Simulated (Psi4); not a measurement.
# [HO2]− (hydroperoxide(1-)): CAM-B3LYP/cc-pVDZ-F12 (sweep point 1)

What is the vertical ionisation energy of [HO2]− (hydroperoxide(1-)) at CAM-B3LYP/cc-pVDZ-F12 (sweep point 1)? 

Program for the calculation: Psi4 1.11.

## (1) The molecule

The species is [HO2]− (3 atoms), meant as a singlet with charge -1. SMILES: `[O-]O`. The shape is that of a PBE0-D4/def2-TZVPD optimisation.

Bond lengths: O1–O2 1.479 Å, O2–H3 0.961 Å. Angles: O1–O2–H3 100.1°.

## (2) The energy at CAM-B3LYP/cc-pVDZ-F12 (sweep point 1)

Input file ho2.in:

```
memory 1600 MB

molecule {
  -1 1
  O     -0.357760     1.025590    -0.080830
  O     -0.242260    -0.445880    -0.180750
  H      0.600030    -0.579720     0.261570
  symmetry c1
}

set {
  basis cc-pVDZ-F12
  puream true
  scf_type pk
  dft_radial_points 99
  dft_spherical_points 590
}

energy_value, wavefunction = energy('cam-b3lyp', return_wfn=True)
print_variables()
```

Command:

```sh
$ psi4 -i ho2.in -o ho2.out -n 1
```

ho2.out:

```text
[...]
  Running in c1 symmetry.
[...]
  Nuclear repulsion =   29.527067200135445
[...]
  Multiplicity = 1
[...]
  Nalpha       = 9
  Nbeta        = 9
[...]
    Number of basis functions: 69
[...]
   @RKS iter   1:  -150.74538126074378   -5.73870e-01   1.02929e-02 DIIS/ADIIS
[...]
   @RKS iter   9:  -150.95873184658922   -1.30157e-08   3.22081e-07 DIIS
[...]
    Orbital Energies [Eh]
    ---------------------
    Doubly Occupied:
       1A    -18.978986     2A    -18.898850     3A     -0.868882
       4A     -0.609244     5A     -0.292782     6A     -0.196322
       7A     -0.174695     8A     -0.033202     9A     -0.007472
[...]
  @RKS Final Energy:  -150.95873184658922
   => Energetics <=
    Nuclear Repulsion Energy =             29.5270672001354448
    One-Electron Energy =                -271.9318994366345805
    Two-Electron Energy =                 104.4378683863926085
    DFT Exchange-Correlation Energy =     -12.9917679964827162
    Empirical Dispersion Energy =           0.0000000000000000
    VV10 Nonlocal Energy =                  0.0000000000000000
    Total Energy =                       -150.9587318465892452
[...]
 Multipole Moments:
 ------------------------------------------------------------------------------------
     Multipole            Electronic (a.u.)      Nuclear  (a.u.)        Total (a.u.)
 ------------------------------------------------------------------------------------
 L = 1.  Multiply by 2.5417464519 to convert [e a0] to [Debye]
 Dipole X            :         -0.2535082            0.8887421            0.6352338
 Dipole Y            :         -0.1065911           -0.7937641           -0.9003552
 Dipole Z            :          0.0000000            0.0000000            0.0000000
 Magnitude           :                                                    1.1018900
[...]
```

Run time: 8.4 s. Hardware: 1 thread of Intel Xeon at 2.70GHz, shared host; peak memory 0.6 GiB.

## (3) Doublet neutral HO2 at the same level

Input file job.dat:

```
memory 1600 mb

molecule mol {
  0 2
  O     -0.357760     1.025590    -0.080830
  O     -0.242260    -0.445880    -0.180750
  H      0.600030    -0.579720     0.261570
  units angstrom
  symmetry c1
}

set basis cc-pVDZ-F12
set reference uks
set puream true
set scf_type pk
set dft_radial_points 99
set dft_spherical_points 590
set maxiter 100

energy("cam-b3lyp")
```

Command:

```sh
$ psi4 job.dat job.out -n 1
```

job.out:

```text
[...]
  Running in c1 symmetry.
[...]
  Nuclear repulsion =   29.527067200135445
[...]
  Multiplicity = 2
[...]
  Nalpha       = 9
  Nbeta        = 8
[...]
    Number of basis functions: 69
[...]
   @UKS iter   1:  -150.86352454695324   -6.92013e-01   4.75708e-03 DIIS/ADIIS
[...]
   @UKS iter  11:  -150.90716703276502   -4.64840e-08   4.78421e-07 DIIS
[...]
   @S^2 Observed:                7.551235981E-01
[...]
    Orbital Energies [Eh]
    ---------------------
    Alpha Occupied:
       1A    -19.328137     2A    -19.328043     3A     -1.226098
       4A     -0.992999     5A     -0.624216     6A     -0.552336
       7A     -0.543168     8A     -0.416527     9A     -0.409281
    Alpha Virtual:
      10A      0.002401    11A      0.060126    12A      0.109496
      13A      0.116293    14A      0.117171    15A      0.156154
      16A      0.163662    17A      0.167540    18A      0.213378
      19A      0.319897    20A      0.527692    21A      0.551171
      22A      0.589693    23A      0.664850    24A      0.748161
      25A      0.763168    26A      0.815791    27A      0.817468
[...]
  @UKS Final Energy:  -150.90716703276502
   => Energetics <=
    Nuclear Repulsion Energy =             29.5270672001354448
    One-Electron Energy =                -265.8973420575001683
    Two-Electron Energy =                  98.2532558422230977
    DFT Exchange-Correlation Energy =     -12.7901480176233946
    Empirical Dispersion Energy =           0.0000000000000000
    VV10 Nonlocal Energy =                  0.0000000000000000
    Total Energy =                       -150.9071670327650168
[...]
 Multipole Moments:
 ------------------------------------------------------------------------------------
     Multipole            Electronic (a.u.)      Nuclear  (a.u.)        Total (a.u.)
 ------------------------------------------------------------------------------------
 L = 1.  Multiply by 2.5417464519 to convert [e a0] to [Debye]
 Dipole X            :         -0.1949714            0.8887421            0.6937706
 Dipole Y            :          0.4019492           -0.7937641           -0.3918149
 Dipole Z            :          0.0000000            0.0000000            0.0000000
 Magnitude           :                                                    0.7967663
[...]
```

It took 12 s on 1 thread of Intel Xeon at 2.70GHz, shared host; peak memory 0.6 GiB.

## (4) Summary of results

At CAM-B3LYP/cc-pVDZ-F12 (sweep point 1):

```
                                                             quantity          value
                                         singlet [HO2]−: total energy  -150.95873 Eh
                                          singlet [HO2]−: HOMO energy       -0.20 eV
                                          singlet [HO2]−: LUMO energy        6.15 eV
singlet [HO2]−: HOMO–LUMO gap (to an unbound level, set by the basis)        6.35 eV
                                    doublet neutral HO2: total energy  -150.90717 Eh
                                   doublet neutral HO2: dipole moment         2.03 D
              doublet neutral HO2: HOMO energy (highest over α and β)      -10.52 eV
               doublet neutral HO2: LUMO energy (lowest over α and β)       -2.82 eV
                                            doublet neutral HO2: ⟨S²⟩          0.755
                  vertical detachment energy (to the doublet neutral)       1.403 eV
```

Removing an electron at fixed nuclei costs 1.40 eV (135 kJ/mol). The negative HOMO energy of the first species, 0.20 eV, lies 1.20 eV below that difference.
